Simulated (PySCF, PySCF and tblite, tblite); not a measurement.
# C₃H₆S₂: a path driven as ring inversion, and NMR exchange, part 3 of 3

PySCF and tblite. Atoms count from 0. The steps go on from the part before.

## 18. Single-point energy, saddle of leg 1: PBE0/pcSseg-1

Job settings and geometry (Å):

```
{"job": {"kind": "sp", "xc": "PBE0", "basis": "pcSseg-1", "grid": 1, "pop": false}, "charge": 0, "multiplicity": 1}
C     -1.083388    -0.488044     0.026504
C     -0.640706     0.943571     0.334485
S      1.146019     1.039373     0.709328
C      1.544887    -0.416323    -0.285599
S      0.308493    -1.668976     0.126919
H     -1.495535    -0.551251    -0.980987
H     -1.826897    -0.843395     0.737493
H     -1.149982     1.345352     1.208448
H     -0.832347     1.593922    -0.519464
H      2.529971    -0.780172    -0.010174
H      1.499486    -0.174057    -1.346953
```

Standard output:

```text
final grid: 43008 points
cycle   1  E = -913.8193317111  dE =  5.400e-01  |g| = 1.903e-01  |ddm| = 3.128e+00
cycle   2  E = -913.8269074534  dE = -7.576e-03  |g| = 1.337e-01  |ddm| = 5.294e-01
cycle   3  E = -913.8315090869  dE = -4.602e-03  |g| = 4.076e-02  |ddm| = 2.262e-01
cycle   4  E = -913.8318231568  dE = -3.141e-04  |g| = 1.655e-02  |ddm| = 5.185e-02
cycle   5  E = -913.8318938723  dE = -7.072e-05  |g| = 3.884e-03  |ddm| = 2.043e-02
cycle   6  E = -913.8318976451  dE = -3.773e-06  |g| = 8.186e-04  |ddm| = 5.754e-03
cycle   7  E = -913.8318978173  dE = -1.723e-07  |g| = 2.582e-04  |ddm| = 1.204e-03
cycle   8  E = -913.8318978337  dE = -1.637e-08  |g| = 5.618e-05  |ddm| = 3.112e-04
cycle   9  E = -913.8318978346  dE = -8.988e-10  |g| = 8.232e-06  |ddm| = 8.866e-05
converged SCF energy = -913.8318978346
```

Wall time 2.5 s (1 thread of Arm Neoverse V1, shared host); peak memory 0.49 GiB.

This run: HOMO -6.34 eV, LUMO 0.07 eV; dipole 1.79 D.

**Single-point energy, minimum 1: PBE0/pcSseg-1**

Job settings and geometry (Å):

```
{"job": {"kind": "sp", "xc": "PBE0", "basis": "pcSseg-1", "grid": 1, "pop": false}, "charge": 0, "multiplicity": 1}
C     -1.021778    -0.435814    -0.009620
C     -0.726744     1.041812     0.118647
S      1.082421     1.268693     0.303862
C      1.559849    -0.378094    -0.338669
S      0.161898    -1.109422    -1.215617
H     -2.025785    -0.616395    -0.388221
H     -0.881680    -0.958833     0.937514
H     -1.202976     1.478224     0.995208
H     -1.034609     1.583404    -0.776344
H      1.841765    -1.012657     0.501357
H      2.393552    -0.262969    -1.026087
```

Standard output:

```text
final grid: 43008 points
cycle   1  E = -913.8237883862  dE =  5.409e-01  |g| = 1.890e-01  |ddm| = 3.124e+00
cycle   2  E = -913.8313094610  dE = -7.521e-03  |g| = 1.314e-01  |ddm| = 5.105e-01
cycle   3  E = -913.8356607270  dE = -4.351e-03  |g| = 4.164e-02  |ddm| = 2.131e-01
cycle   4  E = -913.8359939144  dE = -3.332e-04  |g| = 1.712e-02  |ddm| = 5.280e-02
cycle   5  E = -913.8360714334  dE = -7.752e-05  |g| = 3.786e-03  |ddm| = 2.140e-02
cycle   6  E = -913.8360749189  dE = -3.485e-06  |g| = 7.951e-04  |ddm| = 5.186e-03
cycle   7  E = -913.8360750858  dE = -1.669e-07  |g| = 2.104e-04  |ddm| = 1.149e-03
cycle   8  E = -913.8360750965  dE = -1.069e-08  |g| = 6.157e-05  |ddm| = 2.841e-04
cycle   9  E = -913.8360750975  dE = -9.570e-10  |g| = 1.549e-05  |ddm| = 7.831e-05
converged SCF energy = -913.8360750975
```

Wall time 2.5 s (1 thread of Arm Neoverse V1, shared host); peak memory 0.5 GiB.

Key values: HOMO -6.52 eV, LUMO 0.05 eV; dipole 1.43 D.

**Single-point energy, saddle of leg 2: PBE0/pcSseg-1**

Job settings and geometry (Å):

```
{"job": {"kind": "sp", "xc": "PBE0", "basis": "pcSseg-1", "grid": 1, "pop": false}, "charge": 0, "multiplicity": 1}
C     -1.074473    -0.506883    -0.052464
C     -0.680280     0.936983     0.264046
S      0.995167     1.336055    -0.348169
C      1.564653    -0.375217    -0.226597
S      0.254322    -1.398516    -0.936690
H     -1.947723    -0.555482    -0.700160
H     -1.282085    -1.055276     0.866718
H     -0.684882     1.106036     1.341158
H     -1.349084     1.652294    -0.210774
H      1.733564    -0.645191     0.815493
H      2.470820    -0.494803    -0.812561
```

Standard output:

```text
final grid: 43008 points
cycle   1  E = -913.8193175736  dE =  5.403e-01  |g| = 1.904e-01  |ddm| = 3.128e+00
cycle   2  E = -913.8268916882  dE = -7.574e-03  |g| = 1.338e-01  |ddm| = 5.296e-01
cycle   3  E = -913.8315008629  dE = -4.609e-03  |g| = 4.079e-02  |ddm| = 2.263e-01
cycle   4  E = -913.8318156205  dE = -3.148e-04  |g| = 1.656e-02  |ddm| = 5.191e-02
cycle   5  E = -913.8318864459  dE = -7.083e-05  |g| = 3.884e-03  |ddm| = 2.045e-02
cycle   6  E = -913.8318902183  dE = -3.772e-06  |g| = 8.183e-04  |ddm| = 5.758e-03
cycle   7  E = -913.8318903905  dE = -1.722e-07  |g| = 2.577e-04  |ddm| = 1.204e-03
cycle   8  E = -913.8318904068  dE = -1.631e-08  |g| = 5.628e-05  |ddm| = 3.109e-04
cycle   9  E = -913.8318904077  dE = -9.018e-10  |g| = 8.239e-06  |ddm| = 8.872e-05
converged SCF energy = -913.8318904077
```

It took 2.5 s on 1 thread of Arm Neoverse V1, shared host; peak memory 0.48 GiB.

Key values: HOMO -6.34 eV, LUMO 0.07 eV; dipole 1.79 D.

## 19. Second level: PBE0/pcSseg-1 + D3(BJ)

Job settings and geometry (Å):

```
{"job": {"smiles": "C1CSCS1", "charge": 0, "mult": 1, "motion": "ring", "what": "5-membered ring", "atoms": [0, 1, 2, 3, 4], "ring": [0, 1, 2, 3, 4], "study": "path", "level": {"kind": "nmr", "xc": "PBE0", "basis": "pcSseg-1", "wide": true, "grid": 1}, "fields": [80, 400, 600], "first": 4, "seed": 16, "kind": "pathvar"}, "charge": 0, "multiplicity": 1}
C     -1.132024    -0.456826     0.039122
C     -0.647082     0.972127     0.137029
S      1.014968     0.918259     0.874541
C      1.570171    -0.310676    -0.325154
S      0.209256    -1.487422    -0.666227
H     -1.996650    -0.550097    -0.616163
H     -1.370652    -0.859786     1.023846
H     -1.282354     1.571595     0.785818
H     -0.571643     1.440217    -0.845524
H      2.416345    -0.855373     0.085095
H      1.847765     0.181888    -1.256936
```

Standard output:

```text
stationary points (kcal/mol above the start)
  n  kind          group   xTB      DFT    lowest mode
  0  minimum      C1       0.00     0.00      80.1
  1  saddle       Cs       1.61     2.67    -116.1
  2  intermediate C1       0.00     0.01      79.6
  3  saddle       Cs       1.61     2.67    -116.5
  4  minimum      C1       0.00     0.00      81.7

GFN2-xTB energies: T/K, barrier G, reaction G (kcal/mol), k forward, k back (1/s)
 150.00     1.72     0.00   4.89e+09   4.94e+09
 200.00     1.81     0.00   2.21e+10   2.23e+10
 250.00     1.91     0.00   5.59e+10   5.63e+10
 298.15     2.02     0.00   1.03e+11   1.04e+11
 350.00     2.15     0.00   1.66e+11   1.67e+11
 400.00     2.29     0.00   2.36e+11   2.37e+11
 500.00     2.58     0.00   3.89e+11    3.9e+11

PBE0/pcSseg-1 + D3(BJ) energies: T/K, barrier G, reaction G (kcal/mol), k forward, k back (1/s)
 150.00     2.78     0.00   1.41e+08   1.43e+08
 200.00     2.87     0.00   1.55e+09   1.56e+09
 250.00     2.97     0.00   6.67e+09   6.71e+09
 298.15     3.08     0.00   1.73e+10   1.74e+10
 350.00     3.21     0.00   3.64e+10   3.65e+10
 400.00     3.34     0.00   6.24e+10   6.26e+10
 500.00     3.64     0.00   1.34e+11   1.35e+11
```

Wall time 82 s (1 thread of Arm Neoverse V1, shared host); peak memory 0.75 GiB. This counts the runs that the step sums up.

Barriers by level (kcal/mol; entropies in cal/(mol K)). Zero-point and thermal terms come from xTB in every row. ΔG‡ leaves symmetry out; the rate counts one path and all 2 saddles; effective ΔG‡, where given, is the barrier that would give that rate by Eyring's equation alone:

```tsv
level	ΔE‡	with zero-point	ΔH‡	ΔS‡	ΔG‡ (298 K)	ΔE of reaction	k at 298 K (1/s)	effective ΔG‡
GFN2-xTB	1.61	1.57	1.11	-3.1	2.02	0.00	1e+11	2.43
PBE0/pcSseg-1 + D3(BJ)	2.67	2.63	2.17	-3.1	3.08	0.00	1.7e+10	3.49
```

## 20. Summary of results

This closing draws on all 3 parts.

| quantity | value |
| --- | --- |
| barrier (PBE0/pcSseg-1 + D3(BJ)) | ΔE‡ 2.7, ΔG‡(298 K) 3.1 kcal/mol |
| barrier (GFN2-xTB) | ΔE‡ 1.6 kcal/mol |
| rate at 298 K | 1.8e+10 s⁻¹ |
| end of the path | the start, renumbered or mirrored |
| coalescence of ¹H H5 | 64 K at 600 MHz |

In words: DFT puts the top 2.7 kcal/mol above the start (xTB: 1.6); the rate from the DFT barrier is 1.8e+10 s⁻¹ at 298 K. An error of 1.4 kcal/mol changes that rate tenfold. The ¹H lines of H5 and its partners, 262 Hz apart at 600 MHz, merge at 64 K, so by this path alone the exchange at 298 K is fast for them; other paths were not followed. It was not proven that each saddle links the two ends. PBE0/def2-SVPD + D3(BJ) moves the barrier from 2.7 to 2.5 kcal/mol.
